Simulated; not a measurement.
The same path of C2H7B + H2 (12 atoms, charge 0, multiplicity 1) was run twice with different band settings. Lost on the way: B1–C2, H11–H12. Made: B1–H11, C2–H12.

Computed with an electronic-structure code, RKS B3LYP-D4/6-31G*.

Relaxed end points:

```xyz
12
Properties=species:S:1:pos:R:3
B 0.107 0.334 0.243
C 0.124 0.420 1.809
H -0.732 -0.074 2.284
H 1.052 0.079 2.281
H 0.015 1.491 2.059
C 1.397 0.163 -0.634
H 1.390 -0.873 -1.013
H 1.387 0.794 -1.531
H 2.344 0.305 -0.101
H -0.953 0.421 -0.320
H -0.563 -2.962 0.322
H -0.445 -2.669 0.994
```

```xyz
12
Properties=species:S:1:pos:R:3
B -0.126 -0.424 -0.735
C 0.005 -0.220 2.459
H -0.490 -0.220 3.435
H 1.087 -0.306 2.595
H -0.226 0.713 1.938
C 1.382 -0.039 -0.856
H 2.073 -0.759 -0.403
H 1.596 -0.057 -1.942
H 1.628 0.973 -0.516
H -0.984 0.412 -0.772
H -0.465 -1.572 -0.689
H -0.357 -1.073 1.877
```

Common settings: movable images 5; climbing image yes; spring 5.0 eV/Å²; optimiser quadratic models (default); force threshold 0.05 eV/Å; iteration limit 60; end points relaxed.

| run | start path |
| --- | --- |
| 1 | through a guess of the saddle point |
| 2 | straight line |

What does each run give, and how far can it be trusted?

Run 1: converged after 13 iterations, highest image 1.020 eV above the first end. A vibrational analysis at the climbing image gives one clearly imaginary mode, 1150i cm⁻¹: a first-order saddle point.
Run 2: converged after 19 iterations, highest image 1.020 eV above the first end. Another band between the same ends (5 images) ends at a top of the same energy, where a vibrational analysis finds 1 clearly imaginary mode.
The orbitals stay closed-shell, which can raise the energy where a bond breaks towards radicals; this wasn't checked here.

Wall-clock times: B3LYP-D4/6-31G* relaxation (2 runs, 12 atoms), 13 to 20 s each; B3LYP-D4/6-31G* vibrational analysis, 51 s; B3LYP-D4/6-31G* path search (2 runs, 12 atoms), 66 to 88 s each. They ran on one thread of AMD EPYC 9R45 (Zen 5). Launch command: `dft run input.yaml --threads 1 --pin off --max-ram 2048MiB --backend cpu --events-out ev --progress --plain --runs-dir out`. Each time covers all that its run computed. The hosts were shared, and the program was a development build.
